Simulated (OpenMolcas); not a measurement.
# CH4BO (SMILES [BH]OC): a chain of runs, part 3 of 4

OpenMolcas 26.06. The steps go on from the part before.

### 5 The energy along one coordinate at SC-NEVPT2(3,3)/ANO-RCC-VDZP (DKH2, pt2 variant SC-NEVPT2) (run 4)

File step4.input:

```
>>> COPY $CurrDir/step2.RasOrb $Project.RasOrb
>>> ForEach K in (1, 2, 3, 4, 5, 6, 7, 8, 9)

&gateway
  coord=$CurrDir/point$K.xyz
  basis=ANO-RCC-VDZP
  group=NoSym

&seward

&rasscf
  fileorb=$Project.RasOrb
  spin=2
  nactel=3 0 0
  inactive=10
  ras2=3
  orblisting=Nothing

&caspt2
  sc-nevpt2
  frozen=3
>>> EndDo
```

Started as:

```sh
export MOLCAS_MEM=1860
pymolcas step4.input > step4.log
```

Log:

```text
--- Start Module: gateway ---

                                              &GATEWAY

                       available to each process: 1.9 GB of memory, 1 thread

++    Symmetry information:
      ---------------------

                    Character Table for C1

                             E
                    a        1  x, y, xy, Rz, z, xz, Ry, yz, Rx, I
--

++    Basis set information:
      ----------------------

      Basis set label: B.ANO-RCC...3S2P1D.

      Electronic valence basis set:
      ------------------
      Associated Effective Charge   5.000000 au
      Associated Actual Charge      5.000000 au
      Nuclear Model: Point charge

      Shell  nPrim  nBasis  Cartesian Spherical Contaminant
         s      14       3        X
         p       9       2        X
         d       5       1                 X

      Basis set label: O.ANO-RCC...3S2P1D.

      Electronic valence basis set:
      ------------------
      Associated Effective Charge   8.000000 au
      Associated Actual Charge      8.000000 au
      Nuclear Model: Point charge

      Shell  nPrim  nBasis  Cartesian Spherical Contaminant
         s      14       3        X
         p       9       2        X
         d       4       1                 X

      Basis set label: C.ANO-RCC...3S2P1D.

      Electronic valence basis set:
      ------------------
      Associated Effective Charge   6.000000 au
      Associated Actual Charge      6.000000 au
      Nuclear Model: Point charge

      Shell  nPrim  nBasis  Cartesian Spherical Contaminant
         s      14       3        X
         p       9       2        X
         d       4       1                 X

      Basis set label: H.ANO-RCC...2S1P.

      Electronic valence basis set:
      ------------------
      Associated Effective Charge   1.000000 au
      Associated Actual Charge      1.000000 au
      Nuclear Model: Point charge

      Shell  nPrim  nBasis  Cartesian Spherical Contaminant
         s       8       2        X
         p       4       1        X
--

++    Molecular structure info:
      -------------------------

                    ************************************************
                    **** Cartesian Coordinates / bohr, angstrom ****
                    ************************************************

     Center  Label                x              y              z                     x              y              z
        1      B1              -2.547638      -1.844305      -0.503457             -1.348152      -0.975964      -0.266418
        2      O2              -0.568717      -1.242238       0.890027             -0.300952      -0.657364       0.470982
        3      C3               1.159627       0.733849       0.284181              0.613648       0.388336       0.150382
        4      H4              -3.131374      -0.802121      -2.447418             -1.657052      -0.424464      -1.295118
        5      H5               0.676144       1.576032      -1.299376              0.357800       0.834000      -0.687600
        6      H6               1.161138       2.095774       1.830733              0.614448       1.109036       0.968782
        7      H7               3.043117      -0.081379       0.098421              1.610348      -0.043064       0.052082

                    ***************************************
                    *    InterNuclear Distances / bohr    *
                    ***************************************

               1 B1            2 O2            3 C3            4 H4            5 H5            6 H6
    1 B1       0.000000
    2 O2       2.494075        0.000000
    3 C3       4.583782        2.694279        0.000000
    4 H4       2.281640        4.230775        5.313523        0.000000
    5 H5       4.767070        3.779657        1.857600        4.633660        0.000000
    6 H6       5.893020        3.875520        2.060744        6.717592        3.209818        0.000000
    7 H7       5.892937        3.875510        2.060737        6.717522        3.209892        3.358980

               7 H7
    7 H7       0.000000

                    *******************************************
                    *    InterNuclear Distances / angstrom    *
                    *******************************************

               1 B1            2 O2            3 C3            4 H4            5 H5            6 H6
    1 B1       0.000000
    2 O2       1.319808        0.000000
    3 C3       2.425633        1.425751        0.000000
    4 H4       1.207392        2.238830        2.811795        0.000000
    5 H5       2.522625        2.000108        0.983000        2.452027        0.000000
    6 H6       3.118452        2.050837        1.090499        3.554796        1.698562        0.000000
    7 H7       3.118408        2.050831        1.090495        3.554760        1.698602        1.777495

               7 H7
    7 H7       0.000000

                    **************************************
                    *    Valence Bond Angles / degree    *
                    **************************************
                          Atom centers                 Phi
                      2 O2       1 B1       4 H4       124.66
                      1 B1       2 O2       3 C3       124.08
                      2 O2       3 C3       5 H5       110.93
                      2 O2       3 C3       6 H6       108.45
                      2 O2       3 C3       7 H7       108.45
                      5 H5       3 C3       6 H6       109.90
                      5 H5       3 C3       7 H7       109.90
                      6 H6       3 C3       7 H7       109.17

[... 141 lines left out ...]
                                         RASSCF iterations: Energy and convergence statistics
[... 22 lines left out ...]
      conf/sym  111     Coeff  Weight
[... 24 lines left out ...]
      Final state energy(ies):
[... 95 lines left out ...]
      Spin density orbitals for root   1 are written to the SPDORB.1 file
[... 93 lines left out ...]
      Reference energy:        -139.8344256287
[... 16 lines left out ...]
      Total energy:            -140.2191534636
[... 307 lines left out ...]
      Convergence after 10 iterations
[... 16 lines left out ...]
      Natural orbitals and occupation numbers for root  1
[... 23 lines left out ...]
::    RASSCF root number  1 Total energy:   -139.84520987
[... 104 lines left out ...]
 ###    WARNING: User changed nr of frozen orbitals.                         ###
[... 84 lines left out ...]
      Total energy:            -140.2302024167
[... 15 lines left out ...]
      Reference weight:           0.89267
[... 313 lines left out ...]
      Note: transformation to natural orbitals
[... 12 lines left out ...]
      *                                                    Final results                                                     *
[... 20 lines left out ...]
      Von Neumann Entropy (Root   1) =  0.59724
[... 149 lines left out ...]
      Imaginary shift                            0.00
[... 40 lines left out ...]
      Reference weight:           0.89154
[... 27 lines left out ...]
::    SC-NEVPT2 Root  1     Total energy:   -140.22492227
[... 302 lines left out ...]
      printout of CI-coefficients larger than  0.05 for root  1
[... 12 lines left out ...]
++    Final optimization conditions:
[... 46 lines left out ...]
      Dipole Moment (debye):
[... 138 lines left out ...]
 Compute H0 matrices for state    1
[... 29 lines left out ...]
  FINAL SC-NEVPT2 RESULT:
[... 234 lines left out ...]
      Nuclear repulsion energy =   63.22282573
[... 89 lines left out ...]
      energy=    -139.786529
[... 15 lines left out ...]
      RASSCF energy for state  1                   -139.78652937
[... 104 lines left out ...]
      Natural orbitals for root   1 are written to the RASORB.1 file
[... 92 lines left out ...]
  FINAL PC-NEVPT2 RESULT:
[... 15 lines left out ...]
      Reference energy:        -139.7865293724
[... 296 lines left out ...]
                                         RASSCF iterations: Energy and convergence statistics
[... 22 lines left out ...]
      conf/sym  111     Coeff  Weight
[... 24 lines left out ...]
      Final state energy(ies):
[... 95 lines left out ...]
      Spin density orbitals for root   1 are written to the SPDORB.1 file
[... 93 lines left out ...]
      Reference energy:        -139.7479038081
[... 16 lines left out ...]
      Total energy:            -140.1289871380
[... 303 lines left out ...]
      Convergence after 10 iterations
[... 16 lines left out ...]
      Natural orbitals and occupation numbers for root  1
[... 23 lines left out ...]
::    RASSCF root number  1 Total energy:   -139.71536050
[... 104 lines left out ...]
 ###    WARNING: User changed nr of frozen orbitals.                         ###
[... 84 lines left out ...]
      Total energy:            -140.0942897269
[... 15 lines left out ...]
      Reference weight:           0.89052
[... 309 lines left out ...]
      Note: transformation to natural orbitals
[... 14 lines left out ...]
      *                                                    Final results                                                     *
[... 20 lines left out ...]
      Von Neumann Entropy (Root   1) =  1.33594
[... 149 lines left out ...]
      Imaginary shift                            0.00
[... 40 lines left out ...]
      Reference weight:           0.89127
[... 27 lines left out ...]
::    SC-NEVPT2 Root  1     Total energy:   -140.06925824
[... 298 lines left out ...]
      printout of CI-coefficients larger than  0.05 for root  1
[... 16 lines left out ...]
++    Final optimization conditions:
[... 46 lines left out ...]
      Dipole Moment (debye):
[... 11 lines left out ...]
      Mulliken spin population analysis for root number:  1
      ---------------------------------------------------

++    Molecular charges:
      ------------------

      Mulliken spin population per centre
      ---------------------------

                B1      O2      C3      H4      H5      H6      H7
      Total    0.8360  0.0168  0.3781  0.0253 -0.2695  0.0067  0.0067

      Total electronic spin=    1.000000
--

      LoProp population analysis for root number:  1
      -----------------------------------------------

++    LoProp analysis:
      ----------------

++    Static properties:
      ------------------

      LoProp Charges per center

                   B1       O2       C3       H4       H5       H6       H7
      Nuclear      5.0000   8.0000   6.0000   1.0000   1.0000   1.0000   1.0000
      Electronic  -4.8238  -8.3918  -5.9713  -1.0276  -1.0043  -0.8906  -0.8906

      Total        0.1762  -0.3918   0.0287  -0.0276  -0.0043   0.1094   0.1094
--

      Natural Bond Order analysis for root number:  1

++    Natural Bond Order analysis
      ---------------------------
      Based on LoProp computed density
      -------------------------------------------------------------------------------------
      Atom A       Atom B       Bond Order
      -------------------------------------------------------------------------------------
      NBO located      0.994 non-bonded electrons on atom B1
      NBO located      0.999 non-bonded electrons on atom O2
      NBO located      0.997 non-bonded electrons on atom C3
      The remaining   10.178 electrons are to be considered as diffuse
--

--

      Average orbitals are written to the RASORB file
      Natural orbitals for root   1 are written to the RASORB.1 file
      Spin density orbitals for root   1 are written to the SPDORB.1 file

--- Stop Module: rasscf /rc=_RC_ALL_IS_WELL_ ---
--- Module rasscf spent 1 second ---

--- Start Module: caspt2 ---

                                              &CASPT2

                       available to each process: 1.9 GB of memory, 1 thread

 ###############################################################################
 ###    WARNING: User changed nr of frozen orbitals.                         ###
 ###############################################################################

++    Wave function specifications:
      -----------------------------

      Number of closed shell electrons          14
      Number of electrons in active shells       3
      Max number of holes in RAS1 space          0
      Max number of electrons in RAS3 space      0
      Number of inactive orbitals                7
      Number of active orbitals                  3
      Number of secondary orbitals              49
      Spin quantum number                      0.5
      State symmetry                             1
      Number of CSFs                             8
      Number of CASSCF root(s) available         1
      NEVPT2 state passed to geometry opt.       1
      A file JOBMIX will be created
      This is a CASSCF or RASSCF reference function
--

++    Orbital specifications:
      -----------------------

      Symmetry species                           1
                                                 a
      Frozen orbitals                            3
      Inactive orbitals                          7
      Active orbitals                            3
      Secondary orbitals                        49
      Deleted orbitals                           0
      Number of basis functions                 62
--

++    NEVPT2 specifications:
      ----------------------

      Type of calculation                        SS-NEVPT2
      Internal contraction for energies          partially and strongly contracted
                                                 (PC-NEVPT2 and SC-NEVPT2)
      Denominator threshold for SC-NEVPT2        1.00E-09
      Fock operator                              state-specific
      0th-order Hamiltonian                      DYALL
      IPEA shift                                 0.00
      Real shift                                 0.00
      Imaginary shift                            0.00
      The input orbitals will be transformed to quasi-canonical
--

--------------------------------------------------------------------------------
 Estimated memory requirements:
  POLY3 :                   250248
  RHS:                      308418
  SIGMA :                   352900
  PRPCTL:                        0
 Available workspace:    232487588

++ NEVPT2 computation for group   1

********************************************************************************
 Multi-State initialization phase begins for group   1
--------------------------------------------------------------------------------
********************************************************************************
 Compute H0 matrices for state    1
--------------------------------------------------------------------------------
--------------------------------------------------------------------------------
 H0 matrices have been computed.

********************************************************************************
  NEVPT2 EQUATION SOLUTION
--------------------------------------------------------------------------------

  Total nr of NEVPT2 parameters:
   Before reduction:      135415
   After  reduction:      129962

 Variance of |WF0>:       1.3861525515
-----------------------------------------------------------------------------------------------------------------------------

  FINAL PC-NEVPT2 RESULT:

      Reference energy:        -139.6842275467
      E2 (Non-variational):      -0.3740414778
      E2 (Variational):          -0.3740414778
      Total energy:            -140.0582690245
      Residual norm:              0.0000000000
      Reference weight:           0.89216

      Contributions to the PC-NEVPT2 correlation energy
      Active & Virtual Only:         -0.0006342373
      One Inactive Excited:          -0.0565920908
      Two Inactive Excited:          -0.3168151497

  FINAL SC-NEVPT2 RESULT:

      Reference energy:        -139.6842275467
      E2 (Non-variational):      -0.3739692715
      E2 (Variational):          -0.3739692715
      Total energy:            -140.0581968182
      Residual norm:              0.0000000000
      Reference weight:           0.89229

      Contributions to the SC-NEVPT2 correlation energy
      Active & Virtual only:         -0.0006319984
      One Inactive Excited:          -0.0565237693
      Two Inactive Excited:          -0.3168135038

   (Skip denominator check etc. with SC-NEVPT2 wavefunction)

   (Skipping property calculation,
    use PROP keyword to activate)
--

  Total SC-NEVPT2 energies:
::    SC-NEVPT2 Root  1     Total energy:   -140.05819682

  A NEW JOBIPH FILE NAMED 'JOBMIX' IS PREPARED.
********************************************************************************
--- Stop Module: caspt2 /rc=_RC_ALL_IS_WELL_ ---

>>> END FOREACH

.##################.
.# Happy landing! #.
.##################.

    Timing: Wall=56.07 User=49.59 System=6.40
```

Wall time 57 s (1 thread of Arm Neoverse V2, shared host); peak memory 0.41 GiB.

The scan, from its lowest point:

```
H5–C3 (Å)  energy (kJ/mol)
    0.983             27.9
    1.093              0.0
    1.202             12.7
    1.366             67.1
    1.584            158.8
    1.858            264.6
    2.185            356.1
    2.622            421.4
    3.278            450.4
```

[end of part 3 of 4]
